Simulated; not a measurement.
Input for the program: R-BHLYP/def2-TZVPP on SiH2 (SMILES [SiH2]), 2S+1 = 1, a spin state set in the input, which need not be the lowest, at the other state's geometry.

Input:
```yaml
crystal:
  periodic: [false, false, false]
  atoms:
    - {symbol: Si, position_ang: [-0.00026499, 0.09495596, 0.00000000]}
    - {symbol: H, position_ang: [-1.27382041, -0.66825177, 0.00000000]}
    - {symbol: H, position_ang: [1.27753030, -0.66113173, 0.00000000]}
basis:
  gaussian:
    orbitals: def2-TZVPP
hamiltonian:
  xc: {name: BHLYP}
```

The log:

```
WARN dft: RAYON_NUM_THREADS=2 ignored (pool sized by the plan → 2); use --threads N
Functional definition: BHLYP
integrals: 0.01 GiB planned
428 factors; their error is unknown
mean field: 0.14 GiB planned
mean field evaluation 1: about -7907.4104 eV, gradient 6.7e0 eV
mean field evaluation 2: about -7907.5554 eV, gradient 1.1e0 eV
mean field evaluation 4: about -7907.5599 eV, gradient 7.5e-2 eV
mean field evaluation 8: about -7907.6070 eV, gradient 9.3e-4 eV
mean field -7907.60698784 eV, -290.5991968345 hartree, gradient 1.1e-5 eV, S^2 0.000000; 0 other end points of the search recorded, 0 dependent functions left out
reference -7907.60711161 eV, -290.5992013830 hartree; 8, 8 occupied and 62, 62 virtual orbitals, 428 factors
Total energy: -7907.60711161 eV, -290.5992013830 hartree
```

The calculation finished and met its thresholds.

Cost: roughly 0.4 core-seconds.
